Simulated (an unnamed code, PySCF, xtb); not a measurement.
Pulling on the P1–P2 bond in P2 (multiplicity 1 held). Energies count from the point at 1.889 Å.


U- levels take the lowest unrestricted solution at each point, which mixes spins at long bonds. Curves can end on different states.

Frozen-core correlation. Rows in 6-31G* carry no dispersion term and start afresh at each structure (6-31G* with six Cartesian d functions).

Run with the unnamed code (Gaussian basis) for Hartree–Fock, density functionals and correlated methods; PySCF for 6-31G* rows; xtb for the GFN methods.  The GFN methods have no spin term and hold the electronic entropy of 300 K.

Problem. One of these levels gives 390.32 kcal/mol for the energy at R = 7.558 Å. Which?
A) U-PBE/cc-pV(T+d)Z
B) U-MP2/cc-pV(T+d)Z
C) GFN2-xTB
D) R-HF/6-31G*

Solution. D, R-HF/6-31G*. The others give 156.17 (GFN2-xTB), 121.55 (U-PBE/cc-pV(T+d)Z), 88.03 (U-MP2/cc-pV(T+d)Z)

Doubts at one or more of the structures used: a restricted determinant that unrestricted orbitals would lower (R-HF/6-31G*); a spin-contaminated determinant (U-PBE/cc-pV(T+d)Z, U-MP2/cc-pV(T+d)Z).

The unnamed code is an electronic-structure program.
